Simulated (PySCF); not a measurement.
# OCS (carbonyl sulfide) at 6 levels

We compute a comparison of 6 runs (HF/STO-3G, HF/3-21G, HF/def2-TZVP, B3LYP/6-31G*, B3LYP/aug-cc-pVDZ, MP2/6-31G*) of OCS (carbonyl sulfide). 

The calculation is run with PySCF 2.14.0.

## Step 1: The molecule

OCS has 3 atoms, charge 0, and is taken as a singlet. SMILES: `O=C=S`. Geometry: relaxed at GFN2-xTB.

Bond lengths: O1–C2 1.154 Å, C2–S3 1.538 Å. Angles: O1–C2–S3 179.7°.

## Step 2: Energy and forces at HF/STO-3G (run 1)

File run.py:

```python
import pyscf.grad
from pyscf import gto, scf

system = gto.Mole()
system.atom = [
    ('O', (0.917690, 0.682680, 0.579560)),
    ('C', (0.092740, 0.066300, 0.058350)),
    ('S', (-1.010430, -0.748980, -0.637910)),
]
system.verbose = 3
system.max_memory = 1860
system.basis = 'sto-3g'
system.build()

mf = scf.RHF(system)
mf.conv_tol = 1e-10
mf.kernel()
if not mf.converged:
    mf = mf.newton().run(mf.mo_coeff, mf.mo_occ)

energy = mf.e_tot
print(f'total energy: {energy:.8f} hartree')
grad = mf.Gradients().kernel()
mf.analyze()
```

Started as:

```console
$ OMP_NUM_THREADS=1 python run.py
```

The program printed:

```text
converged SCF energy = -504.402647779072
total energy: -504.40264778 hartree
--------------- RHF gradients ---------------
         x                y                z
0 O    -0.0414595340    -0.0305787036    -0.0261619741
1 C     0.0316408098     0.0230241744     0.0199406413
2 S     0.0098187242     0.0075545293     0.0062213328
----------------------------------------------
**** MO energy ****
MO #1   energy= -90.7308749961207  occ= 2
MO #2   energy= -20.3834937249676  occ= 2
MO #3   energy= -11.1791471535893  occ= 2
MO #4   energy= -8.64115374982924  occ= 2
MO #5   energy= -6.27380794879983  occ= 2
MO #6   energy= -6.26873894110558  occ= 2
MO #7   energy= -6.26873893691081  occ= 2
MO #8   energy= -1.4230271857851   occ= 2
MO #9   energy= -0.99403157590665  occ= 2
MO #10  energy= -0.648179995835523 occ= 2
MO #11  energy= -0.571684840965914 occ= 2
MO #12  energy= -0.571684594218392 occ= 2
MO #13  energy= -0.498911145371523 occ= 2
MO #14  energy= -0.280353151243503 occ= 2
MO #15  energy= -0.280352904438612 occ= 2
MO #16  energy= 0.287633518497696  occ= 0
MO #17  energy= 0.287639943490659  occ= 0
MO #18  energy= 0.515625169623944  occ= 0
MO #19  energy= 1.12347621743472   occ= 0
 ** Mulliken atomic charges  **
charge of    0O =     -0.10276
charge of    1C =      0.08570
charge of    2S =      0.01705
Dipole moment(X, Y, Z, Debye): -0.11633, -0.09281, -0.07398
```

Run time: 0.81 s. Hardware: 1 thread of Intel Xeon Platinum 8375C at 2.90GHz (Ice Lake), shared host; peak memory 0.12 GiB.

## Step 3: Energy and gradient at HF/3-21G (run 2)

File mol.xyz:

```xyz
3

O      0.917690     0.682680     0.579560
C      0.092740     0.066300     0.058350
S     -1.010430    -0.748980    -0.637910
```

File job.py:

```python
import pyscf.grad
from pyscf import gto, scf

mol = gto.Mole()
mol.atom = 'mol.xyz'
mol.basis = '3-21g'
mol.verbose = 3
mol.spin = 0
mol.max_memory = 1860
mol.build()

mf = scf.RHF(mol)
mf.conv_tol = 1e-10
mf.kernel()
if not mf.converged:
    mf = mf.newton().run(mf.mo_coeff, mf.mo_occ)

etot = mf.e_tot
print('E = %.10f Eh' % etot)
grad = mf.Gradients().kernel()
mf.analyze()
```

Started as:

```console
$ OMP_NUM_THREADS=1 python job.py
```

The program printed:

```text
converged SCF energy = -507.661249091792
E = -507.6612490918 Eh
--------------- RHF gradients ---------------
         x                y                z
0 O     0.0134761442     0.0105912529     0.0085568920
1 C    -0.0669004167    -0.0504641292    -0.0423071664
2 S     0.0534242725     0.0398728763     0.0337502744
----------------------------------------------
**** MO energy ****
MO #1   energy= -91.3511453927955  occ= 2
MO #2   energy= -20.5873019468167  occ= 2
MO #3   energy= -11.402581016324   occ= 2
MO #4   energy= -8.9526738834867   occ= 2
MO #5   energy= -6.62867981771117  occ= 2
MO #6   energy= -6.62285697816638  occ= 2
MO #7   energy= -6.62285697212951  occ= 2
MO #8   energy= -1.54298741946753  occ= 2
MO #9   energy= -1.13160995842201  occ= 2
MO #10  energy= -0.771908706015313 occ= 2
MO #11  energy= -0.676654191313946 occ= 2
MO #12  energy= -0.676653956655364 occ= 2
MO #13  energy= -0.627208483553174 occ= 2
MO #14  energy= -0.418915335359896 occ= 2
MO #15  energy= -0.41891518703336  occ= 2
MO #16  energy= 0.125314914659581  occ= 0
MO #17  energy= 0.125322149311905  occ= 0
MO #18  energy= 0.248931584831042  occ= 0
MO #19  energy= 0.329924087516041  occ= 0
MO #20  energy= 0.639664670786291  occ= 0
MO #21  energy= 0.690784404943594  occ= 0
MO #22  energy= 0.690784517728535  occ= 0
MO #23  energy= 0.904510962239429  occ= 0
MO #24  energy= 0.907630599812267  occ= 0
MO #25  energy= 0.907630825053661  occ= 0
MO #26  energy= 1.11006659100544   occ= 0
MO #27  energy= 1.6500144478444    occ= 0
MO #28  energy= 1.80445267829832   occ= 0
MO #29  energy= 1.81234985174667   occ= 0
MO #30  energy= 1.81237411310683   occ= 0
MO #31  energy= 3.6584507561894    occ= 0
 ** Mulliken atomic charges  **
charge of    0O =     -0.24319
charge of    1C =      0.32493
charge of    2S =     -0.08174
Dipole moment(X, Y, Z, Debye): -0.02376, -0.02589, -0.01568
```

It took 0.85 s on 1 thread of Intel Xeon Platinum 8375C at 2.90GHz (Ice Lake), shared host; peak memory 0.12 GiB.

Run 3 isn't shown in full; the table further down has it.

## Step 4: Energy and gradient at B3LYP/6-31G(d) (spherical functions) (run 4)

File geometry.xyz:

```xyz
3

O      0.917690     0.682680     0.579560
C      0.092740     0.066300     0.058350
S     -1.010430    -0.748980    -0.637910
```

File run.py:

```python
import pyscf.grad
from pyscf import gto, dft

system = gto.M(
    atom='geometry.xyz',
    charge=0,
    verbose=3,
    basis='6-31g*',
    max_memory=1860,
    spin=0,
)

calc0 = dft.RKS(system)
calc0.xc = 'b3lyp'
calc0.grids.level = 5
calc0.conv_tol = 1e-10
calc0.kernel()
if not calc0.converged:
    calc0 = calc0.newton().run(calc0.mo_coeff, calc0.mo_occ)

e_tot = calc0.e_tot
print('E = %.10f Eh' % e_tot)
grad = calc0.Gradients().kernel()
dip = calc0.dip_moment()
pop, q = calc0.mulliken_pop()
```

Started as:

```console
$ OMP_NUM_THREADS=1 python run.py
```

The program printed:

```text
converged SCF energy = -511.529115225556
E = -511.5291152256 Eh
--------------- RKS gradients ---------------
         x                y                z
0 O    -0.0202647827    -0.0147260187    -0.0127701194
1 C    -0.0064575796    -0.0053335963    -0.0041219917
2 S     0.0267209490     0.0200582782     0.0168905515
----------------------------------------------
Dipole moment(X, Y, Z, Debye): -0.34790, -0.26263, -0.22003
 ** Mulliken pop  **
pop of  0 O 1s            1.99740
pop of  0 O 2s            0.93643
pop of  0 O 3s            0.90602
pop of  0 O 2px           0.95483
pop of  0 O 2py           0.95320
pop of  0 O 2pz           0.95341
pop of  0 O 3px           0.47907
pop of  0 O 3py           0.51482
pop of  0 O 3pz           0.52779
pop of  0 O 3dxy          0.00702
pop of  0 O 3dyz          0.00487
pop of  0 O 3dz^2         0.00627
pop of  0 O 3dxz          0.00677
pop of  0 O 3dx2-y2       0.00939
pop of  1 C 1s            1.99710
pop of  1 C 2s            0.73041
pop of  1 C 3s            0.39426
pop of  1 C 2px           0.68963
pop of  1 C 2py           0.62779
pop of  1 C 2pz           0.60631
pop of  1 C 3px           0.13542
pop of  1 C 3py           0.20800
pop of  1 C 3pz           0.23238
pop of  1 C 3dxy          0.01692
pop of  1 C 3dyz          0.01265
pop of  1 C 3dz^2         0.01769
pop of  1 C 3dxz          0.01712
pop of  1 C 3dx2-y2       0.02656
pop of  2 S 1s            1.99968
pop of  2 S 2s            1.99647
pop of  2 S 3s            1.37355
pop of  2 S 4s            0.50277
pop of  2 S 2px           1.98868
pop of  2 S 2py           1.98951
pop of  2 S 2pz           1.98977
pop of  2 S 3px           0.95540
pop of  2 S 3py           1.01738
pop of  2 S 3pz           1.03590
pop of  2 S 4px           0.30312
pop of  2 S 4py           0.39255
pop of  2 S 4pz           0.42126
pop of  2 S 3dxy          0.01883
pop of  2 S 3dyz          0.00986
pop of  2 S 3dz^2         0.00819
pop of  2 S 3dxz          0.01569
pop of  2 S 3dx2-y2       0.01185
 ** Mulliken atomic charges  **
charge of    0O =     -0.25730
charge of    1C =      0.28776
charge of    2S =     -0.03046
```

Wall time 6 s (1 thread of Intel Xeon Platinum 8375C at 2.90GHz (Ice Lake), shared host); peak memory 0.48 GiB.

Run 5 isn't shown in full; the table further down has it.

## Step 5: Energy and gradient at MP2/6-31G(d) (spherical functions) (run 6)

File input.py:

```python
import pyscf.grad
from pyscf import gto, scf, mp

molecule = gto.M(
    atom=[
    ('O', (0.917690, 0.682680, 0.579560)),
    ('C', (0.092740, 0.066300, 0.058350)),
    ('S', (-1.010430, -0.748980, -0.637910)),
],
    verbose=4,
    spin=0,
    max_memory=1860,
    basis='6-31g*',
)

calc0 = scf.RHF(molecule)
calc0.conv_tol = 1e-10
calc0.kernel()
if not calc0.converged:
    calc0 = calc0.newton().run(calc0.mo_coeff, calc0.mo_occ)

pt = mp.MP2(calc0, frozen=7).run()
etot = pt.e_tot
print('E = %.10f Eh' % etot)
grad = pt.Gradients().kernel()
calc0.analyze()
```

Started as:

```console
$ OMP_NUM_THREADS=1 python input.py
```

The program printed:

```text
PySCF version 2.14.0

[INPUT] num. atoms = 3
[INPUT] num. electrons = 30
[INPUT] charge = 0
[INPUT] spin (= nelec alpha-beta = 2S) = 0
[INPUT] symmetry False subgroup None
[INPUT] Mole.unit = angstrom
[INPUT] Symbol           X                Y                Z      unit          X                Y                Z       unit  Magmom
[INPUT]  1 O      0.917690000000   0.682680000000   0.579560000000 AA    1.734182767252   1.290078230718   1.095209672753 Bohr   0.0
[INPUT]  2 C      0.092740000000   0.066300000000   0.058350000000 AA    0.175253200792   0.125288842059   0.110265519368 Bohr   0.0
[INPUT]  3 S     -1.010430000000  -0.748980000000  -0.637910000000 AA   -1.909435968044  -1.415367072777  -1.205475192121 Bohr   0.0

[... 65 lines left out ...]
One-electron Energy =                 -862.320130802709173
[... 8 lines left out ...]
MO #4   energy= -8.9925134902776   occ= 2
[... 6 lines left out ...]
MO #11  energy= -0.661067082701807 occ= 2
[... 6 lines left out ...]
MO #18  energy= 0.219319331785107  occ= 0
[... 6 lines left out ...]
MO #25  energy= 0.737847554523225  occ= 0
[... 6 lines left out ...]
MO #32  energy= 1.25615816634084   occ= 0
[... 6 lines left out ...]
MO #39  energy= 1.90817696850751   occ= 0
[... 6 lines left out ...]
MO #46  energy= 3.41979420409164   occ= 0
[... 52 lines left out ...]
Dipole moment(X, Y, Z, Debye): -0.41063, -0.31237, -0.25989
```

Run time: 2.4 s. Hardware: 1 thread of Intel Xeon Platinum 8375C at 2.90GHz (Ice Lake), shared host; peak memory 0.18 GiB.

## Step 6: Overview of the runs

| run | level | integration grid | frozen core orbitals | energy (Eh) | dipole moment (D) of the reference | HOMO energy (eV) | LUMO energy (eV) | wall time |
| --- | --- | --- | --- | --- | --- | --- | --- | --- |
| 1 | HF/STO-3G | – | – | -504.402648 | 0.17 | -7.63 | 7.83 | 0.81 s |
| 2 | HF/3-21G | – | – | -507.661249 | 0.04 | -11.40 | 3.41 | 0.85 s |
| 3 | HF/def2-TZVP | – | – | -510.339708 | 0.86 | -11.49 | 3.15 | 7.5 s |
| 4 | B3LYP/6-31G* (spherical functions) | 5 | – | -511.529115 | 0.49 | -8.32 | -0.71 | 6 s |
| 5 | B3LYP/aug-cc-pVDZ | 5 | – | -511.574608 | 0.83 | -8.50 | -1.05 | 11 s |
| 6 | MP2/6-31G* (spherical functions) | – | 7 | -510.676359 | 0.58 | -11.45 | 3.43 | 2.4 s |

## Step 7: Outcome

| quantity | value |
| --- | --- |
| run 6: total energy | -510.67636 Eh |
| run 6: dipole moment (Hartree–Fock density) | 0.58 D |
| run 6: HOMO energy (Hartree–Fock orbitals) | -11.45 eV |
| run 6: LUMO energy (Hartree–Fock orbitals) | 3.43 eV |
| run 6: HOMO–LUMO gap (Hartree–Fock orbitals) | 14.88 eV |
| run 6: correlation energy (7 core orbitals frozen) | -419.3 mEh |
| run 6: largest force on an atom | 2.999 eV/Å |

What this shows: Over runs 1, 2, 3, 4, 5 the dipole moment (its size) runs from 0.04 D (HF/3-21G) to 0.86 D (HF/def2-TZVP). Over runs 1, 2, 3, 4, 5 the HOMO–LUMO gap runs from 7.44 eV (B3LYP/aug-cc-pVDZ) to 15.46 eV (HF/STO-3G). The two ends differ in method and basis. In run 1 the basis is minimal, so the values are rough. All runs together took 28 s, the longest 11 s.
